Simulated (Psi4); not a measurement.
# C4H8OS (ethyl thioacetate) at HF/6-31G(d) (spherical functions)

What is the vertical ionisation energy of C4H8OS (ethyl thioacetate) at HF/6-31G* (spherical functions)? 

Program for the calculation: Psi4 1.11.

6 further runs of the same task are left out: 4 that didn't finish, 2 set aside as unsound or not needed.

## 1. The system as given

The species is C4H8OS (14 atoms), meant as a singlet with charge 0. SMILES: `CCSC(C)=O`. Geometry: relaxed at PBE0-D4/def2-TZVP. This is one conformer, not always the lowest.

Bond lengths: C1–C2 1.515 Å, C2–S3 1.803 Å, S3–C4 1.770 Å, C4–C5 1.503 Å, C4–O6 1.203 Å, C1–H7 1.091 Å, C1–H8 1.092 Å, C1–H9 1.093 Å, C2–H10 1.091 Å, C2–H11 1.092 Å, C5–H12 1.090 Å, C5–H13 1.092 Å, C5–H14 1.091 Å. Some angles: C1–C2–S3 113.4°, C2–S3–C4 100.1°, S3–C4–C5 113.2°, S3–C4–O6 123.4°, C5–C4–O6 123.4°, C1–C2–H10 111.2°, C1–C2–H11 111.7°, S3–C2–H10 106.5°, S3–C2–H11 105.3°, C2–C1–H7 110.6°.

## 2. Energy and forces at HF/6-31G(d) (spherical functions)

job.json reads:

```json
{
  "schema_name": "qcschema_input",
  "schema_version": 1,
  "molecule": {
    "schema_name": "qcschema_molecule",
    "schema_version": 2,
    "symbols": ["C", "C", "S", "C", "C", "O", "H", "H", "H", "H", "H", "H", "H", "H"],
    "geometry": [-3.271286, -2.56205289, -0.54151992, -0.78639063, -2.81225262, 0.85823802, 0.27743069, 0.10701519, 2.25875184, 1.75574454, 1.52168306, -0.3870537, 2.80616771, 4.10195291, 0.16461404, 1.90336995, 0.51855975, -2.42170293, -3.08728336, -1.24105874, -2.11244925, -4.77076478, -1.89242843, 0.70694654, -3.84035812, -4.39410457, -1.30918336, 0.72110059, -3.43886691, -0.40190695, -0.92228084, -4.14883701, 2.42436744, 2.62915706, 4.61866072, 2.15037605, 1.79491856, 5.47984671, -0.99284321, 4.79049352, 4.14190172, -0.39665351],
    "molecular_charge": 0,
    "molecular_multiplicity": 1,
    "fix_symmetry": "c1"
  },
  "driver": "gradient",
  "model": {
    "method": "hf",
    "basis": "6-31G*"
  },
  "keywords": {
    "puream": true,
    "e_convergence": 1e-09,
    "d_convergence": 1e-08,
    "scf_type": "pk",
    "scf_properties": ["DIPOLE", "QUADRUPOLE", "MAYER_INDICES"]
  }
}
```

Run with:

```bash
$ psi4 --qcschema job.json -n 1 --memory 1600MB
```

stdout:

```text
[...]
  Running in c1 symmetry.
[...]
  Nuclear repulsion =  299.767846432844578
[...]
  Multiplicity = 1
[...]
  Nalpha       = 28
  Nbeta        = 28
[...]
    Number of basis functions: 104
[...]
   @RHF iter   1:  -628.34327706801957   -7.70693e-01   5.20040e-03 ADIIS/DIIS
[...]
   @RHF iter  13:  -628.50763721554199   -1.21645e-11   9.19928e-09 DIIS
[...]
    Orbital Energies [Eh]
    ---------------------
    Doubly Occupied:
       1A    -91.943936     2A    -20.561829     3A    -11.362815
       4A    -11.257506     5A    -11.240881     6A    -11.218631
       7A     -8.962314     8A     -6.644347     9A     -6.642579
      10A     -6.641119    11A     -1.405176    12A     -1.090070
      13A     -1.033530    14A     -0.955889    15A     -0.840133
      16A     -0.729082    17A     -0.664440    18A     -0.639854
      19A     -0.618405    20A     -0.609390    21A     -0.579954
      22A     -0.552528    23A     -0.539663    24A     -0.517478
      25A     -0.499421    26A     -0.457415    27A     -0.405377
      28A     -0.366437
[...]
  @RHF Final Energy:  -628.50763721554199
   => Energetics <=
    Nuclear Repulsion Energy =            299.7678464328445784
    One-Electron Energy =               -1458.5905681344465847
    Two-Electron Energy =                 530.3150844860599591
    Total Energy =                       -628.5076372155419904
[...]
 Multipole Moments:
 ------------------------------------------------------------------------------------
     Multipole            Electronic (a.u.)      Nuclear  (a.u.)        Total (a.u.)
 ------------------------------------------------------------------------------------
 L = 1.  Multiply by 2.5417464519 to convert [e a0] to [Debye]
 Dipole X            :          2.8531730           -2.9574905           -0.1043175
 Dipole Y            :          1.1562924           -0.9608611            0.1954313
 Dipole Z            :          1.7212880           -1.2691912            0.4520968
 Magnitude           :                                                    0.5034551
 L = 2.  Multiply by 1.3450342976 to convert [e a0^2] to [Debye ang]
 Quadrupole XX       :       -270.8100428          238.3780057          -32.4320371
 Quadrupole XY       :       -225.0315569          227.6595593            2.6280024
[...]
  -Total Gradient:
     Atom            X                  Y                   Z
    ------   -----------------  -----------------  -----------------
       1        0.008690653367    -0.000098771154     0.005536207268
       2       -0.008066479803     0.011157178158    -0.001911062997
       3       -0.000949395943    -0.001811938794    -0.000926420749
       4       -0.000708483193     0.011803894085     0.020303752927
       5       -0.004986436667    -0.009439341596     0.002042838251
       6        0.001307096305    -0.013077234409    -0.023840262757
       7        0.000978185938     0.003676735178    -0.004100661525
       8       -0.003514209242     0.001803902732     0.003239641342
       9       -0.001317204980    -0.004510380934    -0.001847866806
      10        0.006741694253    -0.000413781336    -0.004940106897
      11        0.000394070280    -0.003127551404     0.005485903440
      12       -0.001067282320     0.000884019789     0.006068946159
[...]
```

Wall time 13 s (1 thread of AMD EPYC 7R43 (Zen 3), shared host); peak memory 0.4 GiB.

## 3. The doublet cation

run.py reads:

```python
import psi4

psi4.set_memory('1600 MB')
psi4.set_num_threads(1)
psi4.set_output_file('psi4.out', False)

geom = psi4.geometry("""
1 2
C
C 1 1.515021
S 2 1.803499 1 113.38944
C 3 1.769936 2 100.0895 1 -83.03071
C 4 1.502856 3 113.20962 2 178.31803
O 4 1.202973 5 123.41856 3 179.97039
H 1 1.090503 2 110.56246 3 62.02426
H 1 1.091633 7 108.55255 2 122.3618
H 1 1.093435 7 108.04337 8 117.12708
H 2 1.09133 1 111.2383 7 -57.91737
H 2 1.091913 10 108.36685 1 123.22363
H 5 1.089844 4 112.54757 6 -175.12495
H 5 1.092328 12 109.33384 4 120.57603
H 5 1.091461 12 109.88943 13 118.13622
units angstrom
symmetry c1
""")

psi4.set_options({
    'reference': 'uhf',
    'puream': True,
    'e_convergence': 1e-09,
    'd_convergence': 1e-08,
    'scf_type': 'pk',
    'maxiter': 100,
})

e_tot, wfn = psi4.gradient('hf/6-31G*', molecule=geom, return_wfn=True)
psi4.oeprop(wfn, 'DIPOLE', 'LOWDIN_CHARGES', 'QUADRUPOLE')
print('gradient / Eh bohr^-1')
print(e_tot.np.round(6))
print(f'energy = {wfn.energy():.10f} Eh')
```

Run with:

```bash
$ python run.py
```

psi4.out (excerpt; [...] marks lines left out):

```text
[...]
  Running in c1 symmetry.
[...]
  Nuclear repulsion =  299.767872167980215
[...]
  Multiplicity = 2
[...]
  Nalpha       = 28
  Nbeta        = 27
[...]
    Number of basis functions: 104
[...]
   @UHF iter   1:  -627.98403320034527   -4.11448e-01   5.66421e-03 DIIS/ADIIS
[...]
   @UHF iter  25:  -628.20002625075665   -1.13687e-11   6.99734e-09 DIIS
[...]
   @S^2 Observed:                9.248593964E-01
[...]
  @UHF Final Energy:  -628.20002625075665
   => Energetics <=
    Nuclear Repulsion Energy =            299.7678721679802152
    One-Electron Energy =               -1445.5674968871269357
    Two-Electron Energy =                 517.5995984683901270
    Total Energy =                       -628.2000262507566504
  UHF NO Occupations:
  HONO-2 :   26  A 1.9957746
  HONO-1 :   27  A 1.9168828
[...]
  -Total Gradient:
     Atom            X                  Y                   Z
    ------   -----------------  -----------------  -----------------
       1        0.000283065291     0.010042404983     0.018890653910
       2       -0.006658165079    -0.026320485189    -0.015028985122
       3       -0.010266511900    -0.015648901332     0.007090399654
       4        0.035653750762     0.023991324088    -0.005981054720
       5        0.003924015118     0.008348703883    -0.001895514662
       6       -0.020232135078    -0.004422899216    -0.000999565212
       7       -0.004710919288    -0.004095533209    -0.000086382267
       8        0.004170801067    -0.004333840370    -0.000693727026
       9       -0.000165946348     0.006423974123    -0.006533134489
      10       -0.005574147957     0.004941821002     0.001798239907
      11        0.004584922668     0.004127842804     0.002688129896
      12        0.005855231550    -0.001403359595     0.001501693285
[...]
```

Standard output:

```text
gradient / Eh bohr^-1
[[ 2.8300e-04  1.0042e-02  1.8891e-02]
 [-6.6580e-03 -2.6320e-02 -1.5029e-02]
 [-1.0267e-02 -1.5649e-02  7.0900e-03]
 [ 3.5654e-02  2.3991e-02 -5.9810e-03]
 [ 3.9240e-03  8.3490e-03 -1.8960e-03]
 [-2.0232e-02 -4.4230e-03 -1.0000e-03]
 [-4.7110e-03 -4.0960e-03 -8.6000e-05]
 [ 4.1710e-03 -4.3340e-03 -6.9400e-04]
 [-1.6600e-04  6.4240e-03 -6.5330e-03]
 [-5.5740e-03  4.9420e-03  1.7980e-03]
 [ 4.5850e-03  4.1280e-03  2.6880e-03]
 [ 5.8550e-03 -1.4030e-03  1.5020e-03]
 [-2.3470e-03 -2.3270e-03 -4.3850e-03]
 [-4.5170e-03  6.7600e-04  3.6340e-03]]
energy = -628.2000262508 Eh
```

Run time: 14 s. Hardware: 1 thread of AMD EPYC 7R43 (Zen 3), shared host; peak memory 0.41 GiB.

## 4. Summary of results

Level: HF/6-31G* (spherical functions).

| quantity | value |
| --- | --- |
| singlet C4H8OS: total energy | -628.50764 Eh |
| singlet C4H8OS: dipole moment | 1.28 D |
| singlet C4H8OS: HOMO energy | -9.97 eV |
| singlet C4H8OS: LUMO energy | 4.07 eV |
| singlet C4H8OS: HOMO–LUMO gap | 14.04 eV |
| singlet C4H8OS: largest force on an atom | 1.400 eV/Å |
| doublet cation: total energy | -628.20003 Eh |
| doublet cation: HOMO energy (highest over α and β) | -17.31 eV |
| doublet cation: LUMO energy (lowest over α and β) | -6.86 eV |
| doublet cation: ⟨S²⟩ | 0.925 |
| doublet cation: largest force on an atom | 2.231 eV/Å |
| vertical ionisation energy (to the doublet cation) | 8.371 eV |

What this shows: Removing an electron at fixed nuclei costs 8.37 eV (808 kJ/mol). The largest force (singlet C4H8OS) is 1.40 eV/Å: the shape isn't a stationary point for this species at this level. −ε(HOMO) before ionisation, 9.97 eV, is 1.60 eV above this ionisation energy. ⟨S²⟩ (doublet cation) is 0.92 where a pure doublet has 0.75: the reference is spin-contaminated.
